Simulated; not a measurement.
in.yaml

```yaml
crystal:
  periodic: [false, false, false]
  atoms:
    - {symbol: B, position_ang: [0.000000, 0.097871, 1.573888]}
    - {symbol: P, position_ang: [0.000000, -0.082392, -0.517719]}
    - {symbol: H, position_ang: [0.000000, 1.482134, -0.971870]}
basis:
  gaussian: {orbitals: 6-31G, point_charges: [{charge: 0.50, position_ang: [4.131, 0.396, -0.206]}]}
magnetization: {spin_polarized: true, initial_magnetization: 3}
hamiltonian: {pseudopotentials: {relativity: none}}
correlation: {method: ccsdt, electrons: outside_noble_gas}
accuracy: high
```

```sh
$ dft run in.yaml --threads 1 --pin off --events-out ev --progress --plain --max-ram 2393MiB
```

Log:

```
524 factors; integrals over basis functions are off by at most 3.7e-9 eV
mean field evaluation 1: about -9951.3969 eV, gradient 6.9e0 eV
mean field evaluation 2: about -9951.4018 eV, gradient 6.9e0 eV
mean field evaluation 4: about -9952.8253 eV, gradient 2.5e0 eV
mean field evaluation 8: about -9953.1625 eV, gradient 1.5e-1 eV
mean field evaluation 16: about -9953.1629 eV, gradient 1.8e-8 eV
mean field evaluation 32: about -9953.1628 eV, gradient 8.9e-3 eV
mean field evaluation 64: about -9953.1373 eV, gradient 4.9e-1 eV
mean field evaluation 96: about -9951.2054 eV, gradient 3.8e-1 eV
mean field evaluation 128: about -9950.3529 eV, gradient 1.5e-2 eV
mean field evaluation 160: about -9950.3127 eV, gradient 2.4e0 eV
...
mean field -9953.16290033 eV, -365.7719900909 hartree, gradient 2.2e-8 eV, S^2 3.761060; 9 other end points of the search recorded, 0 dependent functions left out
determinant -9953.16290033 eV, -365.7719900909 hartree, with singles and doubles -9955.71959955 eV, -365.8659470543 hartree
determinant -9952.89977894 eV, -365.7623205583 hartree, with singles and doubles -9955.32338442 eV, -365.8513864167 hartree
determinant -9951.21562671 eV, -365.7004291053 hartree, with singles and doubles -9953.81125610 eV, -365.7958167262 hartree
determinant -9950.51216907 eV, -365.6745775140 hartree, with singles and doubles -9952.81873186 eV, -365.7593421331 hartree
determinant -9950.35292472 eV, -365.6687253920 hartree, with singles and doubles -9952.49194534 eV, -365.7473329500 hartree
determinant -9953.16290033 eV, -365.7719900909 hartree, with singles and doubles -9955.71997111 eV, -365.8659607089 hartree
determinant -9952.89977894 eV, -365.7623205583 hartree, with singles and doubles -9955.32411489 eV, -365.8514132610 hartree
6 core orbitals not correlated: weight in the atoms' cores, before any rotation towards them, 1.000 or more for the frozen orbitals, at most 0.000 for the correlated occupied ones
reference -9953.16290033 eV, -365.7719900909 hartree; 6, 3 occupied and 12, 15 virtual orbitals, 524 factors
second order -1.80352692 eV of doubles, -0.00000000 eV of singles
...
cycle  36  -2.64607002 eV  change   -1.3e-8 eV  update   3.3e-8
cycle  37  -2.64607002 eV  change    1.9e-9 eV  update   3.1e-8
cycle  38  -2.64607003 eV  change   -2.5e-9 eV  update   2.0e-8
cycle  39  -2.64607003 eV  change   -3.2e-9 eV  update   1.3e-8
cycle  40  -2.64607003 eV  change   -2.0e-9 eV  update   7.6e-9
cycle  41  -2.64607003 eV  change   -1.6e-9 eV  update   4.7e-9
cycle  42  -2.64607003 eV  change   3.1e-10 eV  update   2.8e-9
cycle  43  -2.64607003 eV  change  -3.0e-10 eV  update   1.8e-9
cycle  44  -2.64607003 eV  change   6.3e-11 eV  update   1.2e-9
cycle  45  -2.64607003 eV  change  -1.7e-10 eV  update  8.3e-10
Total energy: -9955.80897036 eV, -365.8692313710 hartree
```

Ran on 1 thread of Arm Neoverse V2, shared host: 2.7 s wall, 0.08 GiB peak host memory.
